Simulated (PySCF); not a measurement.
# C₃H₇NO: excited states

Aim: compute the excited states of C₃H₇NO (`[H]/N=C\OCC`).

Computed with PySCF 2.14.0 and routines of our own; the level stands in each step. Atoms count from 0.

## Step 1: The system as given

12 atoms, charge 0, multiplicity 1; geometry from: GFN2-xTB.

## Step 2: Excited states: TDA PBE0/def2-SVP

The job: settings as JSON, then the geometry in Å.

```
{"job": {"kind": "states", "xc": "PBE0", "basis": "def2-SVP", "tda": true, "soc": true, "nstates": 8, "ntriplets": 4, "nquad": 4}, "charge": 0, "multiplicity": 1}
C     -1.800370     0.277139     0.019621
C     -0.396069    -0.299792     0.060167
O      0.526519     0.763587    -0.143290
C      1.836350     0.476005    -0.145870
N      2.448979    -0.602401     0.004266
H     -2.526828    -0.516032     0.171008
H     -1.918766     1.023734     0.800109
H     -1.981618     0.748794    -0.942299
H     -0.269056    -1.053617    -0.729295
H     -0.204613    -0.772065     1.033761
H      2.410851     1.382268    -0.311751
H      1.875820    -1.428307     0.157545
```

Method: TDA PBE0/def2-SVP excited states, vertical, gas phase, spin-orbit mean-field couplings.

Command:

```
$ OMP_NUM_THREADS=1 python excited_run.py task.json out
```

The driver reads the jobs from task.json and runs them one after another.

Log:

```text
coarse grid: 9752 points
cycle   1  E = -247.9084762415  dE =  5.711e-01  |g| = 5.810e-01  |ddm| = 3.390e+00
cycle   2  E = -247.8563586846  dE =  5.212e-02  |g| = 7.759e-01  |ddm| = 1.122e+00
cycle   3  E = -247.9773017708  dE = -1.209e-01  |g| = 8.117e-02  |ddm| = 6.444e-01
cycle   4  E = -247.9784106331  dE = -1.109e-03  |g| = 4.730e-02  |ddm| = 1.026e-01
cycle   5  E = -247.9788598745  dE = -4.492e-04  |g| = 1.286e-02  |ddm| = 4.393e-02
cycle   6  E = -247.9788928028  dE = -3.293e-05  |g| = 2.793e-03  |ddm| = 1.185e-02
cycle   7  E = -247.9788944995  dE = -1.697e-06  |g| = 4.429e-04  |ddm| = 2.318e-03
final grid: 93432 points
cycle   8  E = -248.0166608376  dE = -2.580e-05  |g| = 1.059e-02  |ddm| = 3.312e-02
cycle   9  E = -248.0166286306  dE =  3.221e-05  |g| = 1.674e-02  |ddm| = 1.936e-02
cycle  10  E = -248.0166832084  dE = -5.458e-05  |g| = 2.479e-03  |ddm| = 1.296e-02
cycle  11  E = -248.0166846955  dE = -1.487e-06  |g| = 3.099e-04  |ddm| = 2.360e-03
cycle  12  E = -248.0166847132  dE = -1.768e-08  |g| = 1.179e-04  |ddm| = 3.518e-04
cycle  13  E = -248.0166847159  dE = -2.738e-09  |g| = 2.506e-05  |ddm| = 1.062e-04
cycle  14  E = -248.0166847161  dE = -1.270e-10  |g| = 8.173e-06  |ddm| = 2.698e-05
converged SCF energy = -248.0166847161

Singlet excitations
state   eV       nm        f     d(h-e)  d(exc)  Lambda  PR(NTO)  |dmu|/D   mu/D   main configurations
  1   6.6398   186.7   0.01468   0.706   1.971   0.535   1.006    1.521    2.392   H->L 0.99
  2   8.1731   151.7   0.03683   1.884   3.250   0.310   1.250    6.598    4.075   H->L+1 0.77, H->L+2 0.10, H-1->L 0.10
  3   8.2965   149.4   0.03565   1.694   3.180   0.326   1.008    6.014    3.793   H-1->L+1 0.92
  4   8.5489   145.0   0.17534   0.433   2.438   0.655   1.653    1.265    3.910   H-1->L 0.68
  5   8.9810   138.1   0.01840   3.047   4.383   0.335   1.054                     H->L+2 0.79, H->L+1 0.15
  6   9.0380   137.2   0.00069   1.877   3.699   0.315   1.033                     H-1->L+2 0.88
  7   9.2124   134.6   0.00312   1.267   2.492   0.409   1.031                     H-2->L 0.93
  8   9.7073   127.7   0.03394   1.723   3.096   0.300   1.059                     H->L+4 0.91

Triplet excitations (Tamm-Dancoff)
state   eV     d(h-e)  d(exc)  Lambda  PR(NTO)   main configurations
  1   5.4590   0.265   1.889   0.764   1.006   H-1->L 0.92
  2   5.6188   0.768   1.946   0.535   1.003   H->L 0.99
  3   7.7990   1.638   2.825   0.285   1.004   H->L+1 0.59, H->L+2 0.34
  4   8.0641   1.505   3.013   0.328   1.027   H-1->L+1 0.85, H-1->L+2 0.12
S1 - T1 = 1.1808 eV

Spin-orbit couplings |<S|Hso|T>| (cm-1)
             T1       T2       T3       T4
S0        0.270   34.106    9.399   10.742
S1       12.833    0.320    6.573    0.121
S2        0.077    7.100    1.336   10.548
S3        3.813    0.424    9.684    0.026
S4        0.012    8.369    0.591    2.274
S5        0.064    6.994    0.080    2.648
S6        6.207    1.546    4.934    0.607
S7       15.493   18.219    0.760    0.245
S8        0.098    2.587    0.833    0.269
T1 sublevels (cm-1): 0.000 0.009 0.107   radiative rates (1/s): 4.9 0.00353 24.6
```

Wall time 16 s (1 thread of Arm Neoverse N1, shared host); peak memory 0.5 GiB.

Key values:

| quantity | value |
| --- | --- |
| S1 less T1 | 1.18 eV |

The fields below are evaluated on a grid from the run's orbitals.

Frontier orbitals at PBE0/def2-SVP, with the share of their density that lies nearest to each atom:

| orbital | energy (eV) | lies on |
| --- | --- | --- |
| HOMO | -7.63 | N4 71 %; H11 10 %; O2 9 % |
| LUMO | 1.05 | C3 40 %; N4 32 %; O2 10 % |

ELF in a plane through or near 8 of the atoms.

Ten even steps from '0' (0.00) to '9' (1.00):
```
0000000000000000000000000000
0000000000000000000000000000
0000000000000000000000000000
0000004641000000000000000000
0000079995001210000000000000
0000299998025650000000000000
0000079998168871002210000000
0000017975562770036642000000
0000002418672572453453000000
0005777774456865869466300000
0027896387213413781399730000
0028994456102422567999972000
0016888899601675315999981000
0002446899700232102799930000
0000003799600000000156200000
0000000377100000000000000000
0000000000000000000000000000
0000000000000000000000000000
0000000000000000000000000000
0000000000000000000000000000
```
The map spans 10.2 Å across and 8.3 Å up, centred on the molecule. Atoms in the plane (x, y in Å): C0 (1.8, 0.2), C1 (0.4, -0.3), O2 (-0.5, 0.8), C3 (-1.8, 0.6), N4 (-2.5, -0.5), H5 (2.5, -0.7), H10 (-2.3, 1.5), H11 (-2.0, -1.3).

On the surface of density 0.002 e/bohr³ the electrostatic potential runs from -1.98 V near N4 to 1.40 V near H11.

## Step 3: Excited states: TDA PBE0/6-311+G(2d,p)

Settings changed since step 2:

```diff
@@ -1,2 +1,2 @@
-{"job": {"kind": "states", "xc": "PBE0", "basis": "def2-SVP", "tda": true, "soc": true, "nstates": 8, "ntriplets": 4, "nquad": 4}, "charge": 0, "multiplicity": 1}
+{"job": {"kind": "states", "xc": "PBE0", "basis": "6-311+G(2d,p)", "tda": true, "soc": true, "nstates": 1, "ntriplets": 4, "nquad": 4, "scf": {"conv": 1e-11}}, "charge": 0, "multiplicity": 1}
 C     -1.800370     0.277139     0.019621
```

With the program's defaults for keys left out, this is: TDA PBE0/6-311+G(2d,p) excited states, vertical, gas phase, spin-orbit mean-field couplings.

Log:

```text
final grid: 93432 points
cycle   1  E = -248.2037984708  dE =  6.007e-01  |g| = 6.048e-01  |ddm| = 2.607e+00
cycle   2  E = -248.1413005234  dE =  6.250e-02  |g| = 8.416e-01  |ddm| = 1.410e+00
cycle   3  E = -248.2757532887  dE = -1.345e-01  |g| = 7.044e-02  |ddm| = 7.834e-01
cycle   4  E = -248.2765668118  dE = -8.135e-04  |g| = 3.565e-02  |ddm| = 7.581e-02
cycle   5  E = -248.2768094627  dE = -2.427e-04  |g| = 1.569e-02  |ddm| = 3.306e-02
cycle   6  E = -248.2768548377  dE = -4.537e-05  |g| = 3.605e-03  |ddm| = 1.184e-02
cycle   7  E = -248.2768573791  dE = -2.541e-06  |g| = 4.348e-04  |ddm| = 2.635e-03
cycle   8  E = -248.2768574200  dE = -4.098e-08  |g| = 1.715e-04  |ddm| = 5.884e-04
cycle   9  E = -248.2768574269  dE = -6.849e-09  |g| = 4.710e-05  |ddm| = 1.812e-04
cycle  10  E = -248.2768574274  dE = -5.184e-10  |g| = 7.376e-06  |ddm| = 4.933e-05
cycle  11  E = -248.2768574274  dE = -1.199e-11  |g| = 3.597e-06  |ddm| = 1.084e-05
cycle  12  E = -248.2768574274  dE = -2.046e-12  |g| = 8.614e-07  |ddm| = 3.955e-06
converged SCF energy = -248.2768574274

Singlet excitations
state   eV       nm        f     d(h-e)  d(exc)  Lambda  PR(NTO)  |dmu|/D   mu/D   main configurations
  1   6.5629   188.9   0.01119   0.733   2.152   0.491   1.011    1.633    2.659   H->L+1 0.95

Triplet excitations (Tamm-Dancoff)
state   eV     d(h-e)  d(exc)  Lambda  PR(NTO)   main configurations
  1   5.4083   0.294   1.979   0.691   1.009   H-1->L+1 0.86
  2   5.6948   0.766   2.062   0.487   1.005   H->L+1 0.93
  3   6.9447   1.954   3.549   0.203   1.003   H->L 0.73, H->L+2 0.18
  4   6.9870   1.700   3.628   0.260   1.013   H-1->L 0.89
S1 - T1 = 1.1546 eV

Spin-orbit couplings |<S|Hso|T>| (cm-1)
             T1       T2       T3       T4
S0        0.311   35.326    4.980   10.152
S1       13.207    0.236    3.142    0.063
T1 sublevels (cm-1): 0.000 0.001 0.052   radiative rates (1/s): 7.88 0.00646 14.2
```

Wall time 24 s (1 thread of Arm Neoverse N1, shared host); peak memory 0.61 GiB.

Key values:

| quantity | value |
| --- | --- |
| S1 less T1 | 1.15 eV |

## Step 4: Excited states: TDA mPW1PW91/def2-SVP

Settings changed since step 3:

```diff
@@ -1,2 +1,2 @@
-{"job": {"kind": "states", "xc": "PBE0", "basis": "6-311+G(2d,p)", "tda": true, "soc": true, "nstates": 1, "ntriplets": 4, "nquad": 4, "scf": {"conv": 1e-11}}, "charge": 0, "multiplicity": 1}
+{"job": {"kind": "states", "xc": "mPW1PW91", "basis": "def2-SVP", "tda": true, "soc": true, "nstates": 8, "ntriplets": 4, "nquad": 4}, "charge": 0, "multiplicity": 1}
 C     -1.800370     0.277139     0.019621
```

Method: TDA mPW1PW91/def2-SVP excited states, vertical, gas phase, spin-orbit mean-field couplings.

Log:

```text
coarse grid: 9752 points
cycle   1  E = -248.1297848039  dE =  5.725e-01  |g| = 5.945e-01  |ddm| = 3.392e+00
cycle   2  E = -248.0755357249  dE =  5.425e-02  |g| = 7.928e-01  |ddm| = 1.139e+00
cycle   3  E = -248.2016184562  dE = -1.261e-01  |g| = 7.985e-02  |ddm| = 6.558e-01
cycle   4  E = -248.2026945670  dE = -1.076e-03  |g| = 4.663e-02  |ddm| = 1.012e-01
cycle   5  E = -248.2031304826  dE = -4.359e-04  |g| = 1.332e-02  |ddm| = 4.379e-02
cycle   6  E = -248.2031659126  dE = -3.543e-05  |g| = 2.820e-03  |ddm| = 1.217e-02
cycle   7  E = -248.2031676404  dE = -1.728e-06  |g| = 4.484e-04  |ddm| = 2.344e-03
final grid: 93432 points
cycle   8  E = -248.2423580737  dE = -2.851e-05  |g| = 7.464e-03  |ddm| = 3.154e-02
cycle   9  E = -248.2423426900  dE =  1.538e-05  |g| = 1.166e-02  |ddm| = 1.363e-02
cycle  10  E = -248.2423694097  dE = -2.672e-05  |g| = 1.800e-03  |ddm| = 9.083e-03
cycle  11  E = -248.2423701904  dE = -7.807e-07  |g| = 2.380e-04  |ddm| = 1.740e-03
cycle  12  E = -248.2423702000  dE = -9.645e-09  |g| = 1.169e-04  |ddm| = 2.966e-04
cycle  13  E = -248.2423702027  dE = -2.714e-09  |g| = 2.143e-05  |ddm| = 1.032e-04
cycle  14  E = -248.2423702028  dE = -8.873e-11  |g| = 6.588e-06  |ddm| = 2.235e-05
converged SCF energy = -248.2423702028

Singlet excitations
state   eV       nm        f     d(h-e)  d(exc)  Lambda  PR(NTO)  |dmu|/D   mu/D   main configurations
  1   6.6441   186.6   0.01464   0.708   1.968   0.535   1.005    1.528    2.400   H->L 0.99
  2   8.2232   150.8   0.03904   1.789   3.206   0.323   1.312    6.254    3.740   H->L+1 0.74, H-1->L 0.12, H->L+2 0.11
  3   8.3540   148.4   0.03493   1.681   3.168   0.324   1.008    5.906    3.706   H-1->L+1 0.91
  4   8.5613   144.8   0.17563   0.380   2.448   0.644   1.716    1.134    3.747   H-1->L 0.66, H->L+1 0.09
  5   9.0252   137.4   0.01846   3.065   4.391   0.335   1.054                     H->L+2 0.78, H->L+1 0.16
  6   9.0744   136.6   0.00042   1.884   3.701   0.315   1.036                     H-1->L+2 0.87
  7   9.2228   134.4   0.00313   1.263   2.490   0.408   1.035                     H-2->L 0.93
  8   9.7376   127.3   0.03184   1.723   3.096   0.301   1.054                     H->L+4 0.91

Triplet excitations (Tamm-Dancoff)
state   eV     d(h-e)  d(exc)  Lambda  PR(NTO)   main configurations
  1   5.4422   0.266   1.883   0.765   1.006   H-1->L 0.92
  2   5.6253   0.770   1.943   0.534   1.003   H->L 0.99
  3   7.8392   1.611   2.796   0.287   1.005   H->L+1 0.57, H->L+2 0.36
  4   8.1206   1.493   2.998   0.326   1.027   H-1->L+1 0.84, H-1->L+2 0.13
S1 - T1 = 1.2020 eV

Spin-orbit couplings |<S|Hso|T>| (cm-1)
             T1       T2       T3       T4
S0        0.263   34.161    9.692   10.711
S1       12.946    0.323    6.760    0.173
S2        0.077    7.611    1.378   10.673
S3        3.938    0.452    9.744    0.027
S4        0.014    8.101    0.631    2.297
S5        0.065    6.984    0.078    2.668
S6        6.311    1.738    4.989    0.614
S7       15.304   18.237    0.820    0.252
S8        0.099    2.673    0.833    0.213
T1 sublevels (cm-1): 0.000 0.009 0.094   radiative rates (1/s): 4.88 0.00275 23.2
```

Wall time 13 s (1 thread of Arm Neoverse N1, shared host); peak memory 0.52 GiB.

Key values:

| quantity | value |
| --- | --- |
| S1 less T1 | 1.20 eV |

(Part 1 of 2 ends here.)
